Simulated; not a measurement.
A run for the program: U-CCSD(T)/cc-pV(D+d)Z on H2S (SMILES S), a point of a bond scan (R = 1.611 Å). Files ending in .json are basis or fitting sets from the Basis Set Exchange.

Input:
```yaml
crystal:
  periodic: [false, false, false]
  atoms:
    - {symbol: S, position_ang: [-0.00036763, 0.10310938, 0.00000000]}
    - {symbol: H, position_ang: [-1.16069648, -1.01462318, 0.00000000]}
    - {symbol: H, position_ang: [1.16790199, -1.00632075, 0.00000000]}
basis:
  gaussian:
    orbitals: cc-pV_D+d_Z.json
correlation: {method: ccsd_t, electrons: outside_noble_gas}
scf: {omitted_lower_state_checks: [cluster_reference]}
magnetization: {spin_polarized: true, initial_magnetization: 0}
```

The log:

```
WARN dft: RAYON_NUM_THREADS=2 ignored (pool sized by the plan → 2); use --threads N
Functional definition: HF
these checks for a lower state are left out or cut short: cluster_reference
integrals: 0.01 GiB planned
317 factors; integrals over basis functions are off by at most 9.9e-4 eV
mean field: 0.06 GiB planned
mean field evaluation 1: about -10847.0152 eV, gradient 8.2e0 eV
mean field evaluation 2: about -10847.0228 eV, gradient 8.2e0 eV
mean field evaluation 4: about -10847.6605 eV, gradient 8.5e-1 eV
mean field evaluation 8: about -10847.6702 eV, gradient 1.0e-3 eV
mean field -10847.67024920 eV, -398.6445288431 hartree, gradient 6.9e-6 eV, S^2 0.000000; 0 other end points of the search recorded, 0 dependent functions left out
5 core orbitals not correlated
reference -10847.67024920 eV, -398.6445288431 hartree; 4, 4 occupied and 24, 24 virtual orbitals, 317 factors
second order -4.11311446 eV of doubles, -0.00000000 eV of singles
coupled cluster: 0.06 GiB planned
cycle   1  -4.61911661 eV  change   -5.1e-1 eV  update   5.8e-2
cycle   2  -4.83158958 eV  change   -2.1e-1 eV  update   2.3e-2
cycle   3  -4.85187092 eV  change   -2.0e-2 eV  update   5.5e-3
cycle   4  -4.85247846 eV  change   -6.1e-4 eV  update   1.5e-3
cycle   5  -4.85209700 eV  change    3.8e-4 eV  update   5.8e-4
cycle   6  -4.85211780 eV  change   -2.1e-5 eV  update   1.9e-4
cycle   7  -4.85210897 eV  change    8.8e-6 eV  update   5.0e-5
cycle   8  -4.85211022 eV  change   -1.2e-6 eV  update   1.1e-5
cycle   9  -4.85210792 eV  change    2.3e-6 eV  update   2.8e-6
perturbative correction -0.12888410 eV, -0.0047364034 hartree
Total energy: -10852.65124123 eV, -398.8275769239 hartree
Checks for a lower state left out: cluster_reference
```

The run converged.

Cost: very roughly 0.7 core-seconds.
